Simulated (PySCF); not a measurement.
**Core-level binding energies of 2-fluoropropene**

2-fluoropropene, C3H5F.
Z-matrix (Å and degrees, PBE0-D3(BJ)/def2-SVP geometry), rows numbered from 1:
```
C 
C   1  1.3302
C   2  1.4853  1  128.18
F   2  1.3407  1  119.75  3   179.95
H   1  1.0897  2  120.20  3     0.08
H   1  1.0910  2  120.58  3  -179.95
H   3  1.1018  2  110.24  1   120.33
H   3  1.0969  2  111.21  1    -0.65
H   3  1.1016  2  110.22  1  -121.63
```

Level of theory: PySCF 2.14.0, delta-SCF UKS SCAN, pcX-2 on the ionised atom, pcseg-1 elsewhere, spin-free X2C. Binding energies are ΔSCF values: E(core-ionised, relaxed orbitals) − E(ground state) at a fixed geometry, referred to the vacuum level.

Task: Give the core binding energies atom by atom.

Result: 
```tsv
atom(s)	environment	level	binding energy (eV)	above the level's lowest (eV)	count
C1	terminal =CH2 carbon	C 1s	290.30	0.00	1
C3	allylic carbon	C 1s	291.41	+1.11	1
C2	vinylic C–F carbon	C 1s	293.07	+2.77	1
F4	vinyl fluorine	F 1s	692.95	0.00	1
```

Lowest listed C 1s: C1, bonded to C (double bond) and 2 H. Highest, 2.77 eV above it: C2, bonded to F, C (double bond) and C. Summing the Pauling electronegativity differences to the bonded atoms, each weighted by its formal bond order, gives -0.70 for the lowest site and +1.43 for the highest; no listed site has a larger sum than the highest. The smallest sum, -1.05, belongs to C3, 1.11 eV above the lowest.

Task: Which photon energy gives electrons from C 1s of C1 a kinetic energy of 150 eV, and what is their de Broglie wavelength?

Result: hν = 290.30 + 150 = 440.30 eV, recoil neglected; λ = 12.264 Å/√(E/eV) = 1.00 Å.

Isolated species at its PBE0-D3(BJ)/def2-SVP geometry, gas phase.

Time: 14 s; peak memory 0.37 GiB. Hardware: an Arm Neoverse V1 with one thread (shared host).
